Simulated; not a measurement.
# AsN, singlet in cc-pVDZ: errors against RCCSDTQ

Geometry: a PBE0/def2-TZVP stationary point for this spin.

```yaml
atoms:
  - { symbol: N, position_ang: [0.0000, 0.0000, 0.0000] }
  - { symbol: As, position_ang: [0.0000, 0.0000, 1.6034] }
```

Basis cc-pVDZ. Only valence electrons are correlated (noble-gas cores and the filled d shells of p-block atoms frozen), which leaves 10 electrons in 26 orbitals. Prefix R: restricted or restricted open-shell reference; prefix U: unrestricted. Active spaces: valence = (10e, 8o) chosen from the atoms' valence shells. No spin–orbit coupling is included, and no scalar relativity.

Full CI isn't at hand for all of this; RCCSDTQ serves as the reference, and is uncertain by the last step of the cluster series or more. The frozen core follows each run's orbitals, which can shift R against U totals by a few meV for light atoms and by up to 0.1 eV past Ca.

The UHF ⟨S²⟩ is 1.031 and the ⟨S²⟩ of the determinant under UCCSD is 0.557. The T1 diagnostic (RCCSD) is 0.0196 and the largest doubles amplitude (RCCSD) is 0.144.

```csv
level,E − E(RCCSDTQ) (meV),share of correlation (%),wall time
RHF,8435,0.00,–
RMP2,338,96.00,–
RCCSD*,518,93.86,–
RCCSD(T)*,63,99.25,0.63 s
BCCD(T)*,61,99.28,0.72 s
RCCSDT,72,99.15,–
RCCSDT(Q),-18,100.22,2.2 s
CASSCF (valence space),4382,48.05,–
NEVPT2 (valence space),870,89.68,2.4 s
MRCISD (valence space),257,96.95,–
MRCISD+Q (valence space),0,100.00,3.2 s
MRCISD+Q(relaxed) (valence space),-38,100.45,3.6 s
```

An asterisk marks runs whose energy the program itself flagged as in doubt.

The correlation energy at RCCSDTQ, counted from RHF, is -8.435 eV. That run took 47 s on 1 thread of Arm Neoverse V1, shared host.

Run but not shown, since their state, orbitals or frozen core can't be matched to the reference's or they repeat it: UHF, UMP2, UCCSD, UCCSD(T), UCCSDT, UCCSDT(Q).

Times hold each run's SCF and search for its determinant on a shared host, so for small cases they say little of a method's own cost; they ran on 1 thread of Arm Neoverse V1.

Natural occupations of CASSCF (valence space) about the gap: 1.995 1.989 1.965 1.902 1.902 0.105 0.105 0.037; effectively unpaired electrons, Σ n²(2−n)², 0.16.

Atomization energy (electronic, same basis, no zero-point term; atoms at the same level, unrestricted beside the R rows where the molecule is a closed shell, but restricted open-shell past Ca, as are all atoms' steps beyond CCSDT(Q)) at RCCSDTQ: 375.1 kJ/mol. Errors of other levels:

| level | error (kJ/mol) |
| --- | --- |
| RHF | -398.5 |
| RMP2 | 52.8 |
| RCCSD* | -45.3 |
| RCCSD(T)* | -4.9 |
| BCCD(T)* | -4.6 |
| RCCSDT | -6.6 |
| RCCSDT(Q) | 1.9 |
| CASSCF (valence space) | -0.4 |
| NEVPT2 (valence space) | 3.8 |
| MRCISD (valence space) | -16.2 |
| MRCISD+Q (valence space) | -7.3 |
| MRCISD+Q(relaxed) (valence space) | -3.6 |

This basis is far from its limit, so the value isn't to be set against a measured one. Truncated CI isn't size-consistent, which counts against it in atomization.
